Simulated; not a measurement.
Input (HF/def2-TZVP):

Input:
```yaml
crystal:
  periodic: [false, false, false]
  atoms:
    - {symbol: Be, position_ang: [-0.00000000, -0.00000000, -0.26442914]}
    - {symbol: H, position_ang: [0.00000000, 0.00000000, 1.05771654]}
basis:
  gaussian:
    orbitals: def2-TZVP
hamiltonian:
  xc: {name: HF}
total_charge: 1
relax: {f_tol: 0.003, max_steps: 100}
```

End of the output:

```
mean field -404.13700736 eV, -14.8517610867 hartree, gradient 3.7e-5 eV, S^2 0.000000; 0 other end points of the search recorded, 0 dependent functions left out
the calculation of the forces begins
reference -404.13700736 eV, -14.8517610867 hartree; 2, 2 occupied and 23, 23 virtual orbitals, 204 factors
relax step   3: F+E_penalty+E_count = -404.13700736 eV  Δ(F+E_penalty+E_count) = -2.191e-5 eV  max|allowed force component| = 1.266e-4 eV/Å  Δτ_max = 0.0008 Å  (12 SCF iters, accepted)
integrals: 0.00 GiB planned
204 factors; their error is unknown
mean field: 0.04 GiB planned
mean field evaluation 32: about -403.9477 eV, gradient 7.8e0 eV
mean field -404.13700736 eV, -14.8517610867 hartree, gradient 3.7e-5 eV, S^2 0.000000; 1 other end points of the search recorded, 0 dependent functions left out
the calculation of the forces begins
reference -404.13700736 eV, -14.8517610867 hartree; 2, 2 occupied and 23, 23 virtual orbitals, 204 factors
Total energy: -404.13700736 eV, -14.8517610867 hartree
Atom 0 at    -0.000000    -0.000000    -0.260215 Å, force    -0.000000     0.000000    -0.000127 eV/Å
Atom 1 at     0.000000     0.000000     1.053503 Å, force     0.000000    -0.000000     0.000127 eV/Å
Dipole moment:    -0.000000    -0.000000    -0.788500 e Å
```
